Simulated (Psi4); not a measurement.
# C2H3B− (SMILES [BH2-]C#C): UB2PLYP/def2-TZVPD (density fitting, density fitting for correlation, sweep point 4)

What is the vertical ionisation energy of C2H3B− at UB2PLYP/def2-TZVPD (density fitting, density fitting for correlation, sweep point 4)? 

The results are computed with Psi4 1.11.

4 further runs of the same task are left out: 4 set aside as unsound or not needed.

## 1. Starting point

C2H3B−: 6 atoms, total charge -1, spin state doublet. SMILES: `[BH2-]C#C`. Geometry: relaxed at GFN2-xTB.

Bond lengths: B1–C2 1.464 Å, C2–C3 1.247 Å, B1–H4 1.219 Å, B1–H5 1.219 Å, C3–H6 1.080 Å. Angles: B1–C2–C3 169.0°, C2–B1–H4 121.8°, C2–B1–H5 121.8°, C2–C3–H6 143.4°, H4–B1–H5 116.4°.

## 2. A single-point energy at UB2PLYP/def2-TZVPD (density fitting, density fitting for correlation, sweep point 4)

Input file calc.py:

```python
import psi4

psi4.set_memory('1600 MB')
psi4.set_num_threads(1)
psi4.set_output_file('psi4.out', False)

molecule = psi4.geometry("""
-1 2
B     -1.49654971     0.92759097    -1.06365125
C      0.52706351    -0.32301089     0.34948595
C      2.48995983    -1.33397657     1.17525847
H     -3.07280806    -0.27058988    -2.24178210
H     -1.75691617     3.21601151    -1.04292095
H      3.30925059    -2.21604403     2.82362878
units au
symmetry c1
""")

options = {'basis': 'def2-TZVPD', 'reference': 'uks', 'puream': True, 'scf_type': 'df', 'num_frozen_docc': 3, 'dft_radial_points': 50, 'dft_spherical_points': 194, 'maxiter': 150}
psi4.set_options(options)

e, wfn = psi4.energy('b2plyp', molecule=molecule, return_wfn=True)
print('E =', round(e, 9))
```

Started as:

```sh
$ python calc.py
```

psi4.out:

```text
[...]
  Running in c1 symmetry.
[...]
  Nuclear repulsion =   46.447729660170218
[...]
  Multiplicity = 2
[...]
  Nalpha       = 11
  Nbeta        = 10
[...]
    Number of basis functions: 138
[...]
   @DF-UKS iter   1:  -102.30214015806656   -7.50713e-01   4.81755e-03 DIIS/ADIIS
[...]
   @DF-UKS iter  11:  -102.58691314015248   -8.34478e-07   8.93582e-07 DIIS
[...]
   @S^2 Observed:                7.874392208E-01
[...]
    Orbital Energies [Eh]
    ---------------------
    Alpha Occupied:
       1A    -10.399047     2A    -10.392577     3A     -6.854472
       4A     -0.646652     5A     -0.447600     6A     -0.357451
       7A     -0.236094     8A     -0.198348     9A     -0.157275
      10A     -0.101265    11A      0.012477
    Alpha Virtual:
      12A      0.153398    13A      0.185583    14A      0.220425
      15A      0.237628    16A      0.248204    17A      0.266922
      18A      0.275886    19A      0.278377    20A      0.281989
      21A      0.290429    22A      0.292266    23A      0.317558
      24A      0.328963    25A      0.378464    26A      0.390710
[...]
  @DF-UKS Final Energy:  -102.58691314015248
   => Energetics <=
    Nuclear Repulsion Energy =             46.4477296601702179
    One-Electron Energy =                -233.0380504798859533
    Two-Electron Energy =                  91.7346508125063167
    DFT Exchange-Correlation Energy =      -7.7312431329430442
    Empirical Dispersion Energy =           0.0000000000000000
    VV10 Nonlocal Energy =                  0.0000000000000000
    Total Energy =                       -102.5869131401524754
[...]
 Multipole Moments:
 ------------------------------------------------------------------------------------
     Multipole            Electronic (a.u.)      Nuclear  (a.u.)        Total (a.u.)
 ------------------------------------------------------------------------------------
 L = 1.  Multiply by 2.5417464519 to convert [e a0] to [Debye]
 Dipole X            :          1.0508424           -0.4696363            0.5812061
 Dipole Y            :         -0.5552715            0.1248444           -0.4304271
 Dipole Z            :          0.4630035            0.1497082            0.6127117
 Magnitude           :                                                    0.9478838
[...]
```

Standard output:

```text
E = -102.726776714
```

It took 6.9 s on 1 thread of Intel Xeon 6975P-C (Granite Rapids), shared host; peak memory 0.46 GiB.

## 3. Singlet neutral C2H3B at the same level

Input file run.py:

```python
import psi4

psi4.set_memory('1600 MB')
psi4.set_num_threads(1)
psi4.set_output_file('psi4.out', False)

molecule = psi4.geometry("""
B     -1.49654971     0.92759097    -1.06365125
C      0.52706351    -0.32301089     0.34948595
C      2.48995983    -1.33397657     1.17525847
H     -3.07280806    -0.27058988    -2.24178210
H     -1.75691617     3.21601151    -1.04292095
H      3.30925059    -2.21604403     2.82362878
units au
symmetry c1
""")

psi4.set_options({
    'puream': True,
    'scf_type': 'df',
    'num_frozen_docc': 3,
    'dft_radial_points': 50,
    'dft_spherical_points': 194,
})

result = psi4.energy("b2plyp/def2-TZVPD")
print(f'b2plyp/def2-TZVPD energy: {result:.10f} Eh')
for k, v in sorted(psi4.core.scalar_variables().items()):
    print(f'{k:45s} {v:18.10f}')
```

Started as:

```sh
$ python run.py
```

psi4.out:

```text
[...]
  Running in c1 symmetry.
[...]
  Nuclear repulsion =   46.447729660170218
[...]
  Multiplicity = 1
[...]
  Nalpha       = 10
  Nbeta        = 10
[...]
    Number of basis functions: 138
[...]
   @DF-RKS iter   1:  -102.43077476150955   -8.79347e-01   3.58268e-03 ADIIS/DIIS
[...]
   @DF-RKS iter   8:  -102.56451818492340   -6.45288e-08   4.36039e-07 DIIS
[...]
    Orbital Energies [Eh]
    ---------------------
    Doubly Occupied:
       1A    -10.650420     2A    -10.628077     3A     -7.130261
       4A     -0.878295     5A     -0.679977     6A     -0.585805
       7A     -0.475889     8A     -0.435443     9A     -0.361184
      10A     -0.328381
[...]
  @DF-RKS Final Energy:  -102.56451818492340
   => Energetics <=
    Nuclear Repulsion Energy =             46.4477296601702179
    One-Electron Energy =                -228.2300995010940312
    Two-Electron Energy =                  86.8315911373540672
    DFT Exchange-Correlation Energy =      -7.6137394813536501
    Empirical Dispersion Energy =           0.0000000000000000
    VV10 Nonlocal Energy =                  0.0000000000000000
    Total Energy =                       -102.5645181849234007
[...]
 Multipole Moments:
 ------------------------------------------------------------------------------------
     Multipole            Electronic (a.u.)      Nuclear  (a.u.)        Total (a.u.)
 ------------------------------------------------------------------------------------
 L = 1.  Multiply by 2.5417464519 to convert [e a0] to [Debye]
 Dipole X            :          0.6111656           -0.4696363            0.1415293
 Dipole Y            :         -0.2702281            0.1248444           -0.1453837
 Dipole Z            :          0.1143809            0.1497082            0.2640892
 Magnitude           :                                                    0.3330316
[...]
```

Standard output:

```text
b2plyp/def2-TZVPD energy: -102.7011628326 Eh
B2PLYP DOUBLE-HYBRID CORRECTION ENERGY             -0.1366446477
B2PLYP TOTAL ENERGY                              -102.7011628326
CURRENT ENERGY                                   -102.7011628326
CURRENT REFERENCE ENERGY                         -102.5645181849
DD SOLVATION ENERGY                                 0.0000000000
DFT FUNCTIONAL TOTAL ENERGY                      -102.5645181849
DFT TOTAL ENERGY                                 -102.7011628326
DFT VV10 ENERGY                                     0.0000000000
DFT XC ENERGY                                      -7.6137394814
DOUBLE-HYBRID CORRECTION ENERGY                    -0.1366446477
GRID ELECTRONS ALPHA                                9.9999896575
GRID ELECTRONS BETA                                 9.9999896575
GRID ELECTRONS TOTAL                               19.9999793150
NUCLEAR REPULSION ENERGY                           46.4477296602
ONE-ELECTRON ENERGY                              -228.2300995011
PCM POLARIZATION ENERGY                             0.0000000000
PE ENERGY                                           0.0000000000
SCF ITERATION ENERGY                             -102.5645181849
SCF ITERATIONS                                      8.0000000000
SCF TOTAL ENERGY                                 -102.5645181849
TWO-ELECTRON ENERGY                                86.8315911374
XC GRID RADIAL POINTS                              50.0000000000
XC GRID SPHERICAL POINTS                          194.0000000000
XC GRID TOTAL POINTS                            57335.0000000000
```

Wall time 4.8 s (1 thread of Intel Xeon 6975P-C (Granite Rapids), shared host); peak memory 0.46 GiB.

## 4. Summary of results

At UB2PLYP/def2-TZVPD (density fitting, density fitting for correlation, sweep point 4), 3 core orbitals frozen:

| quantity | value |
| --- | --- |
| doublet C2H3B−: total energy | -102.72678 Eh |
| doublet C2H3B−: HOMO energy (SCF part's orbitals) (highest over α and β) | 0.34 eV |
| doublet C2H3B−: LUMO energy (SCF part's orbitals) (lowest over α and β) | 4.17 eV |
| doublet C2H3B−: ⟨S²⟩ | 0.787 |
| singlet neutral C2H3B: total energy | -102.70116 Eh |
| singlet neutral C2H3B: HOMO energy (SCF part's orbitals) | -8.94 eV |
| singlet neutral C2H3B: LUMO energy (SCF part's orbitals) | -1.55 eV |
| singlet neutral C2H3B: HOMO–LUMO gap (SCF part's orbitals) | 7.39 eV |
| vertical detachment energy (to the singlet neutral) | 0.697 eV |

What this shows: The vertical ionisation energy comes to 0.70 eV (16.1 kcal/mol). Only the singlet of the ionised species was computed; a triplet could lie lower. The HOMO (doublet C2H3B−) lies at positive energy, 0.34 eV; only total energies tell whether the electron is bound.
